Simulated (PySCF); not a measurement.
**TDDFT excited states: C4H6F2**

Species: C4H6F2.
Numbering: `[CH3:1]/[CH:2]=[CH:3]\[CH:4]([F:5])[F:6]` (hydrogens: H7, H8, H9 on C1; H10 on C2; H11 on C3; H12 on C4)

Geometry (GFN2-xTB, Å), atoms numbered from 1 in this order:
```xyz
12
C4H6F2 angstrom
C      1.5594   -0.3535   -0.1165
C      0.6076    0.7368   -0.4647
C     -0.6922    0.7568   -0.2118
C     -1.4349   -0.3396    0.4910
F     -1.4663   -1.4875   -0.2447
F     -2.7290    0.0117    0.6853
H      1.0946   -1.1309    0.4817
H      1.9372   -0.8064   -1.0327
H      2.4127    0.0562    0.4225
H      1.0430    1.5770   -0.9889
H     -1.3162    1.5798   -0.5246
H     -1.0149   -0.6011    1.4773
```

Computed, not measured: TDDFT PBE0/def2-SVPD, vertical, gas phase, core orbitals frozen in the response (PySCF 2.14.0, density-fitted response routines).

Task: Predict the UV-vis stick spectrum at this level.

Result: 

```csv
state,E (eV),λ (nm),ν̃ (cm⁻¹),f,"main configurations (H = HOMO, L = LUMO)"
S1,7.12,174.1,57440,0.275,"H→L (78%), H→L+1 (11%), H-1→L (8%)"
S2,7.45,166.4,60090,0.024,H-1→L (88%)
S3,7.52,164.8,60680,0.093,"H→L+1 (73%), H→L+2 (12%), H→L (12%)"
S4,7.96,155.7,64210,0.031,"H→L+2 (85%), H→L+1 (10%)"
S5,8.47,146.3,68340,0.026,H→L+3 (96%)
S6,8.76,141.6,70620,0.0026,"H-3→L (69%), H-2→L (24%)"
```

Triplets (Tamm–Dancoff): T1 4.27 eV, H→L (95%); T2 6.98 eV, H-1→L (95%).

The lowest singlet lies at 7.12 eV (174 nm, vacuum ultraviolet) and is strong; its leading configuration is HOMO→LUMO (78%). The lowest level is also the most intense of those listed (f = 0.275). Löwdin shares by element: HOMO carbon 84% (atoms not listed hold the other 17%); LUMO carbon 77% (atoms not listed hold the other 23%). The listed states span 1.63 eV, and the widest gap between neighbours is 0.51 eV (S4 to S5). The oscillator strengths of these states sum to 0.451; summed over the whole spectrum of an exact calculation they would give the number of electrons, 48 (Thomas–Reiche–Kuhn). Of the 6 states listed, 5 reach f = 0.01 and none stays under 0.0005. The window holds the lowest 6 singlets.

The run took 12 s wall on an Intel Xeon 6975P-C with one thread, shared host with 192 logical CPUs at a one-minute load of 35, and the process peaked at 0.73 GiB of memory.

One conformer stands for the species.
